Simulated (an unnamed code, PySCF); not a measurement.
Data sheet of CH5N (SMILES CN)

```tsv
quantity	value	level	conditions
dipole moment	1.25 D	PBE/def2-TZVPD, PySCF	[1]
dipole moment	1.27 D	r2SCAN/def2-TZVPD, PySCF	[2]
dipole moment	1.34 D	ωB97X/def2-TZVPD, PySCF	[1]
dipole moment	1.34 D	ωB97X/def2-TZVPD, PySCF	[2]
highest occupied level	-5.38 eV	PBE/def2-TZVPD, PySCF	[1]
highest occupied level	-5.65 eV	r2SCAN/def2-TZVPD, PySCF	[2]
highest occupied level	-9.37 eV	ωB97X/def2-TZVPD, PySCF	[1]
highest occupied level	-9.37 eV	ωB97X/def2-TZVPD, PySCF	[2]
mean static polarisability	26.8 bohr³	PBE/def2-TZVPD, PySCF	[1]
mean static polarisability	26.0 bohr³	r2SCAN/def2-TZVPD, PySCF	[2]
mean static polarisability	25.4 bohr³	ωB97X/def2-TZVPD, PySCF	[1]
mean static polarisability	25.4 bohr³	ωB97X/def2-TZVPD, PySCF	[2]
orbital gap	5.13 eV	PBE/def2-TZVPD, PySCF	[1]
orbital gap	6.24 eV	r2SCAN/def2-TZVPD, PySCF	[2]
orbital gap	11.54 eV	ωB97X/def2-TZVPD, PySCF	[1]
orbital gap	11.54 eV	ωB97X/def2-TZVPD, PySCF	[2]
atomisation energy	582.4 kcal/mol	CCSD(T)/CBS(cc-pVQZ,cc-pV5Z) + [CCSDT(Q) - CCSD(T)]/cc-pVDZ + core + X2C, the unnamed code	[3]
```

[1] gas phase, geometry PBE0-D3(BJ)/def2-TZVP. [2] gas phase, geometry B3LYP-D3(BJ)/def2-TZVP. [3] electronic, to ground-state atoms. No spin-orbit coupling.

Levels differ between rows, so values are not all on one footing.

The unnamed code is an electronic-structure program.
